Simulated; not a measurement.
# BH4MgSi radical: an energy map over angle Si2–B1–H4 and angle Mg3–B1–H5

Aim: map the energy of BH4MgSi, SMILES B[SiH2][Mg], spin multiplicity 2 over two coordinates, and find its wells, ridges and stiffness.

Method: UKS PBE-D4/def2-SVP; program: unnamed code.

### Step 1. Starting geometry


Atoms are counted from 1 here; the program's logs count them from 0.

Bond lengths: B1–Si2 1.892 Å, B1–Mg3 2.380 Å, B1–H4 1.226 Å, B1–H5 1.226 Å, Si2–H6 1.506 Å, Si2–H7 1.506 Å. Angles: Si2–B1–Mg3 93.9°, Si2–B1–H4 120.4°, Si2–B1–H5 120.3°, Mg3–B1–H4 87.6°, Mg3–B1–H5 87.6°, H4–B1–H5 119.3°, B1–Si2–H6 124.9°, B1–Si2–H7 124.8°, H6–Si2–H7 109.7°.

Coordinates:

```xyz
7
BH4MgSi
B    -0.7695   -0.1855   -0.4950
Si    0.4453    0.8772    0.4931
Mg    0.5296   -2.1675   -0.2740
H    -1.6788   -0.7786    0.0742
H    -0.6453   -0.3003   -1.7090
H     0.4586    0.9991    1.9940
H     1.6601    1.5556   -0.0832
```

This geometry comes from a loose relaxation at PBE in a small basis, which is not shown.

### Step 2. The minimum at this level

Input file input.yaml:

```yaml
crystal:
  periodic: [false, false, false]
  atoms:
    - { symbol: B, position_ang: [-0.769521, -0.185463, -0.495015] }
    - { symbol: Si, position_ang: [0.445335, 0.877184, 0.493053] }
    - { symbol: Mg, position_ang: [0.529649, -2.167536, -0.274009] }
    - { symbol: H, position_ang: [-1.678789, -0.778559, 0.07416] }
    - { symbol: H, position_ang: [-0.645343, -0.300309, -1.709046] }
    - { symbol: H, position_ang: [0.458554, 0.999083, 1.994049] }
    - { symbol: H, position_ang: [1.660116, 1.55561, -0.083192] }
magnetization:
  spin_polarized: true
  initial_magnetization: 1
basis:
  gaussian: { orbitals: def2-SVP }
hamiltonian:
  xc: pbe
  dispersion: d4
output:
  forces: true
relax:
  f_tol: 0.003
  max_steps: 120
```

Launch:

```console
> dft run input.yaml --threads 1 --pin off --max-ram 2560MiB --backend cpu --events-out ev --progress --plain --runs-dir out
```

Output, cut to the lines that bear on the results:

```text
Warning: RAYON_NUM_THREADS=1 ignored (pool sized by the plan → 1); use --threads N
[...]
Functional definition: PBE
[...]
761 factors; their error is unknown
[...]
mean field -14048.13860271 eV, -516.2595714793 hartree, gradient 7.6e-6 eV, S^2 0.758627; 1 other end points of the search recorded, 0 dependent functions left out
[...]
reference -14048.13865098 eV, -516.2595732532 hartree; 18, 17 occupied and 52, 53 virtual orbitals, 761 factors
relax step   1: F+E_penalty+E_count = -14048.31608484 eV  Δ(F+E_penalty+E_count) = +0.000e0 eV  max|allowed force component| = 1.837e-2 eV/Å  Δτ_max = 0.0000 Å  (44 SCF iters, accepted)
[...]
relax step   3: F+E_penalty+E_count = -14048.31614904 eV  Δ(F+E_penalty+E_count) = -5.395e-6 eV  max|allowed force component| = 4.366e-3 eV/Å  Δτ_max = 0.0021 Å  (22 SCF iters, accepted)
[...]
relax step   4: F+E_penalty+E_count = -14048.31615259 eV  Δ(F+E_penalty+E_count) = -3.543e-6 eV  max|allowed force component| = 2.296e-3 eV/Å  Δτ_max = 0.0019 Å  (22 SCF iters, accepted)
761 factors; their error is unknown
[...]
mean field -14048.13835582 eV, -516.2595624062 hartree, gradient 4.1e-5 eV, S^2 0.758746; 2 other end points of the search recorded, 0 dependent functions left out
[...]
reference -14048.13840408 eV, -516.2595641798 hartree; 18, 17 occupied and 52, 53 virtual orbitals, 761 factors
Total energy: -14048.31620085 eV, -516.2660980905 hartree
Atom 0 at    -0.766400    -0.188576    -0.494111 Å, force     0.002296     0.000592     0.001213 eV/Å
Atom 1 at     0.445677     0.877537     0.493261 Å, force     0.000109    -0.001627    -0.000430 eV/Å
Atom 2 at     0.527313    -2.171043    -0.276453 Å, force    -0.000070     0.000408     0.000049 eV/Å
Atom 3 at    -1.678604    -0.777732     0.074615 Å, force    -0.000775     0.000051    -0.000089 eV/Å
Atom 4 at    -0.645617    -0.299485    -1.708942 Å, force    -0.000736    -0.000005    -0.000545 eV/Å
Atom 5 at     0.457878     1.001545     1.994157 Å, force    -0.000479     0.000250    -0.000110 eV/Å
Atom 6 at     1.659753     1.557763    -0.082527 Å, force    -0.000345     0.000331    -0.000087 eV/Å
Dipole moment:     0.239354    -0.303486     0.057270 e Å
```

Wall time 15 s (1 thread of AMD EPYC 7R43 (Zen 3), shared host); peak memory 0.17 GiB.

Relaxation path:

```
step  energy from step 1 (eV)  largest force component (eV/Å)
   1                   0.0000                          0.0184
   2                  -0.0001                          0.0050
   3                  -0.0001                          0.0044
   4                  -0.0001                          0.0023
```

Distances of close pairs at the start and the end, largest changes first:

```
  bond  before (Å)  after (Å)  change (Å)
B1–Mg3       2.380      2.377      -0.003
B1–Si2       1.892      1.892      -0.000
 B1–H5       1.226      1.226      +0.000
 B1–H4       1.226      1.226      +0.000
Si2–H7       1.506      1.506      +0.000
Si2–H6       1.506      1.506      +0.000
```

### Step 3. Plan of the scan

The axes are (1) angle Si2–B1–H4: 11 values from 85.4 to 155.4 °; (2) angle Mg3–B1–H5: 11 values from 62.8 to 112.8 °.

Nothing else is relaxed (all other coordinates rigid). Energies count from the relaxed molecule at the same level. Points are written as (first, second).

Below, 3 of the grid's runs; all are launched alike.

### Step 4. The run at (120.4°, 87.8°)

Input file input.yaml:

```yaml
crystal:
  periodic: [false, false, false]
  atoms:
    - { symbol: B, position_ang: [-0.7664, -0.188576, -0.494111] }
    - { symbol: Si, position_ang: [0.4464, 0.877874, 0.49201] }
    - { symbol: Mg, position_ang: [0.527323, -2.171051, -0.276578] }
    - { symbol: H, position_ang: [-1.678604, -0.777732, 0.074615] }
    - { symbol: H, position_ang: [-0.645617, -0.299485, -1.708942] }
    - { symbol: H, position_ang: [0.459548, 1.002579, 1.99284] }
    - { symbol: H, position_ang: [1.660185, 1.557709, -0.08485] }
magnetization:
  spin_polarized: true
  initial_magnetization: 1
basis:
  gaussian: { orbitals: def2-SVP }
hamiltonian:
  xc: pbe
  dispersion: d4
output:
  forces: true
```

Launch:

```console
> dft run input.yaml --threads 1 --pin off --max-ram 2560MiB --backend cpu --events-out ev --progress --plain --runs-dir out
```

Output, cut to the lines that bear on the results:

```text
Warning: RAYON_NUM_THREADS=1 ignored (pool sized by the plan → 1); use --threads N
[...]
[... 1 set-up line as earlier in the session ...]
[...]
761 factors; their error is unknown
[...]
mean field -14048.13835012 eV, -516.2595621968 hartree, gradient 8.0e-6 eV, S^2 0.758746; 1 other end points of the search recorded, 0 dependent functions left out
[...]
reference -14048.13839838 eV, -516.2595639704 hartree; 18, 17 occupied and 52, 53 virtual orbitals, 761 factors
Total energy: -14048.31619970 eV, -516.2660980482 hartree
Atom 0 at    -0.766400    -0.188576    -0.494111 Å, force     0.003159     0.000929    -0.000216 eV/Å
Atom 1 at     0.446400     0.877874     0.492010 Å, force    -0.000790    -0.002122     0.001125 eV/Å
Atom 2 at     0.527323    -2.171051    -0.276578 Å, force    -0.000053     0.000520     0.000016 eV/Å
Atom 3 at    -1.678604    -0.777732     0.074615 Å, force    -0.000218     0.000626     0.000436 eV/Å
Atom 4 at    -0.645617    -0.299485    -1.708942 Å, force    -0.001357    -0.000581    -0.001015 eV/Å
Atom 5 at     0.459548     1.002579     1.992840 Å, force    -0.000204     0.000516     0.000015 eV/Å
Atom 6 at     1.660185     1.557709    -0.084850 Å, force    -0.000536     0.000112    -0.000361 eV/Å
Dipole moment:     0.239386    -0.303482     0.057200 e Å
```

Run time: 3.7 s. Hardware: 1 thread of AMD EPYC 7R43 (Zen 3), shared host; peak memory 0.13 GiB.

That is 0.0 kJ/mol from the zero.

### Step 5. Grid point (127.4°, 107.8°)

Input file input.yaml:

```yaml
crystal:
  periodic: [false, false, false]
  atoms:
    - { symbol: B, position_ang: [-0.7664, -0.188576, -0.494111] }
    - { symbol: Si, position_ang: [0.549605, 0.922174, 0.290106] }
    - { symbol: Mg, position_ang: [0.38613, -2.003925, 0.51951] }
    - { symbol: H, position_ang: [-1.678604, -0.777732, 0.074615] }
    - { symbol: H, position_ang: [-0.645617, -0.299485, -1.708942] }
    - { symbol: H, position_ang: [0.710367, 1.153698, 1.769555] }
    - { symbol: H, position_ang: [1.709663, 1.53549, -0.449034] }
magnetization:
  spin_polarized: true
  initial_magnetization: 1
basis:
  gaussian: { orbitals: def2-SVP }
hamiltonian:
  xc: pbe
  dispersion: d4
output:
  forces: true
```

Launch:

```console
> dft run input.yaml --threads 1 --pin off --max-ram 2560MiB --backend cpu --events-out ev --progress --plain --runs-dir out
```

Output, cut to the lines that bear on the results:

```text
Warning: RAYON_NUM_THREADS=1 ignored (pool sized by the plan → 1); use --threads N
[...]
[... 1 set-up line as earlier in the session ...]
[...]
761 factors; their error is unknown
[...]
mean field -14048.07673531 eV, -516.2572978942 hartree, gradient 6.7e-5 eV, S^2 0.755726; 1 other end points of the search recorded, 0 dependent functions left out
[...]
reference -14048.07678379 eV, -516.2572996759 hartree; 18, 17 occupied and 52, 53 virtual orbitals, 761 factors
Total energy: -14048.22088337 eV, -516.2625952378 hartree
Atom 0 at    -0.766400    -0.188576    -0.494111 Å, force     0.159087     0.307925    -0.412601 eV/Å
Atom 1 at     0.549605     0.922174     0.290106 Å, force    -0.197054     0.137645     0.141881 eV/Å
Atom 2 at     0.386130    -2.003925     0.519510 Å, force     0.099745    -0.288831    -0.017639 eV/Å
Atom 3 at    -1.678604    -0.777732     0.074615 Å, force    -0.006060     0.073149     0.134654 eV/Å
Atom 4 at    -0.645617    -0.299485    -1.708942 Å, force    -0.063664    -0.184464     0.099075 eV/Å
Atom 5 at     0.710367     1.153698     1.769555 Å, force     0.045582     0.039826     0.068888 eV/Å
Atom 6 at     1.709663     1.535490    -0.449034 Å, force    -0.037636    -0.085250    -0.014257 eV/Å
Dipole moment:     0.183360    -0.227588     0.169319 e Å
```

Wall time 5.5 s (1 thread of AMD EPYC 7R43 (Zen 3), shared host); peak memory 0.16 GiB.

That is 9.2 kJ/mol from the zero.

### Step 6. The run at (99.4°, 72.8°)

Input file input.yaml:

```yaml
crystal:
  periodic: [false, false, false]
  atoms:
    - { symbol: B, position_ang: [-0.7664, -0.188576, -0.494111] }
    - { symbol: Si, position_ang: [0.035777, 0.653396, 0.998614] }
    - { symbol: Mg, position_ang: [0.531044, -2.139496, -0.896347] }
    - { symbol: H, position_ang: [-1.678604, -0.777732, 0.074615] }
    - { symbol: H, position_ang: [-0.645617, -0.299485, -1.708942] }
    - { symbol: H, position_ang: [-0.380932, 0.44578, 2.430907] }
    - { symbol: H, position_ang: [1.305886, 1.461348, 0.951123] }
magnetization:
  spin_polarized: true
  initial_magnetization: 1
basis:
  gaussian: { orbitals: def2-SVP }
hamiltonian:
  xc: pbe
  dispersion: d4
output:
  forces: true
```

Launch:

```console
> dft run input.yaml --threads 1 --pin off --max-ram 2560MiB --backend cpu --events-out ev --progress --plain --runs-dir out
```

Output, cut to the lines that bear on the results:

```text
Warning: RAYON_NUM_THREADS=1 ignored (pool sized by the plan → 1); use --threads N
[...]
[... 1 set-up line as earlier in the session ...]
[...]
761 factors; their error is unknown
[...]
mean field -14047.85322454 eV, -516.2490840249 hartree, gradient 5.1e-5 eV, S^2 0.762065; 0 other end points of the search recorded, 0 dependent functions left out
[...]
reference -14047.85327222 eV, -516.2490857770 hartree; 18, 17 occupied and 52, 53 virtual orbitals, 761 factors
Total energy: -14048.03780169 eV, -516.2558671101 hartree
Atom 0 at    -0.766400    -0.188576    -0.494111 Å, force    -0.275506    -0.398976     0.750429 eV/Å
Atom 1 at     0.035777     0.653396     0.998614 Å, force     0.634783     0.076733    -0.713328 eV/Å
Atom 2 at     0.531044    -2.139496    -0.896347 Å, force    -0.060177     0.203656     0.319868 eV/Å
Atom 3 at    -1.678604    -0.777732     0.074615 Å, force    -0.300903    -0.310069    -0.416788 eV/Å
Atom 4 at    -0.645617    -0.299485    -1.708942 Å, force     0.051777     0.421374     0.025075 eV/Å
Atom 5 at    -0.380932     0.445780     2.430907 Å, force    -0.089161    -0.093009    -0.139642 eV/Å
Atom 6 at     1.305886     1.461348     0.951123 Å, force     0.039188     0.100291     0.174385 eV/Å
Dipole moment:     0.226159    -0.333854    -0.078499 e Å
```

Wall time 3.5 s (1 thread of AMD EPYC 7R43 (Zen 3), shared host); peak memory 0.16 GiB.

On the map this point reads 26.9 kJ/mol.

### Step 7. Energy over the grid

121 points were computed. Energies in kJ/mol, from the relaxed molecule at the same level:

| angle Mg3–B1–H5 (°) ↓, angle Si2–B1–H4 (°) → | 85.4 | 92.4 | 99.4 | 106.4 | 113.4 | 120.4 | 127.4 | 134.4 | 141.4 | 148.4 | 155.4 |
| --- | --- | --- | --- | --- | --- | --- | --- | --- | --- | --- | --- |
| 112.8 | 82.8 | 58.3 | 38.8 | 24.3 | 15.2 | 11.3 | 12.1 | 17.4 | 26.7 | 39.9 | 57.2 |
| 107.8 | 66.5 | 45.8 | 29.5 | 17.8 | 10.6 | 7.8 | 9.2 | 14.6 | 23.9 | 37.2 | 54.5 |
| 102.8 | 57.1 | 38.3 | 23.8 | 13.4 | 7.1 | 4.8 | 6.5 | 12.1 | 21.6 | 35.0 | 52.3 |
| 97.8 | 52.0 | 34.1 | 20.2 | 10.3 | 4.4 | 2.4 | 4.3 | 10.0 | 19.6 | 33.2 | 50.6 |
| 92.8 | 49.2 | 31.5 | 17.9 | 8.2 | 2.5 | 0.6 | 2.7 | 8.5 | 18.2 | 31.8 | 49.3 |
| 87.8 | 48.2 | 30.7 | 17.2 | 7.6 | 1.9 | 0.0 | 1.9 | 7.7 | 17.4 | 30.9 | 48.5 |
| 82.8 | 50.0 | 32.4 | 18.7 | 8.9 | 2.9 | 0.6 | 2.2 | 7.7 | 17.2 | 30.6 | 48.3 |
| 77.8 | 54.0 | 36.1 | 22.0 | 11.8 | 5.3 | 2.5 | 3.6 | 8.7 | 17.8 | 31.1 | 48.9 |
| 72.8 | 59.6 | 41.3 | 26.9 | 16.1 | 9.0 | 5.7 | 6.2 | 10.8 | 19.5 | 32.7 | 50.6 |
| 67.8 | 66.9 | 48.3 | 33.3 | 22.0 | 14.4 | 10.5 | 10.5 | 14.6 | 23.0 | 35.9 | 53.5 |
| 62.8 | 76.4 | 57.5 | 42.1 | 30.3 | 22.1 | 17.7 | 17.1 | 20.6 | 28.2 | 40.3 | 57.2 |

On the same grid, dipole moment (D):

```tsv
angle Mg3–B1–H5 (°) ↓, angle Si2–B1–H4 (°) →	85.4	92.4	99.4	106.4	113.4	120.4	127.4	134.4	141.4	148.4	155.4
112.8	1.06	1.14	1.22	1.31	1.39	1.46	1.53	1.60	1.67	1.73	1.80
107.8	1.26	1.32	1.39	1.45	1.51	1.57	1.62	1.67	1.72	1.77	1.82
102.8	1.46	1.50	1.54	1.59	1.63	1.67	1.70	1.74	1.77	1.81	1.85
97.8	1.63	1.65	1.68	1.71	1.73	1.76	1.78	1.80	1.82	1.84	1.87
92.8	1.77	1.78	1.79	1.80	1.82	1.83	1.83	1.84	1.85	1.86	1.88
87.8	1.88	1.88	1.87	1.87	1.88	1.88	1.88	1.88	1.88	1.88	1.89
82.8	1.96	1.94	1.93	1.92	1.92	1.91	1.90	1.90	1.89	1.88	1.88
77.8	2.01	1.98	1.96	1.95	1.94	1.93	1.91	1.90	1.89	1.87	1.86
72.8	2.04	2.00	1.97	1.96	1.94	1.93	1.92	1.90	1.88	1.86	1.84
67.8	2.04	2.00	1.97	1.95	1.94	1.93	1.91	1.89	1.86	1.83	1.80
62.8	2.05	2.00	1.97	1.95	1.94	1.92	1.90	1.88	1.85	1.81	1.77
```

### Step 8. What came out

```
               quantity                                                                        value
           lowest point                                                  (120.4°, 87.8°), 0.0 kJ/mol
 highest computed point                                (85.4°, 112.8°), 82.8 kJ/mol above the lowest
      dipole moment (D)  1.06 at (85.4°, 112.8°) to 2.05 at (85.4°, 62.8°); 1.88 at the lowest point
time for the whole task                                              12 min on 1 thread, shared host
```

The lowest computed point is at (120.4°, 87.8°), 0.0 kJ/mol from the relaxed molecule at the same level. The highest computed point, (85.4°, 112.8°), lies 82.8 kJ/mol above the lowest. Round the minimum the two coordinates are nearly uncoupled.
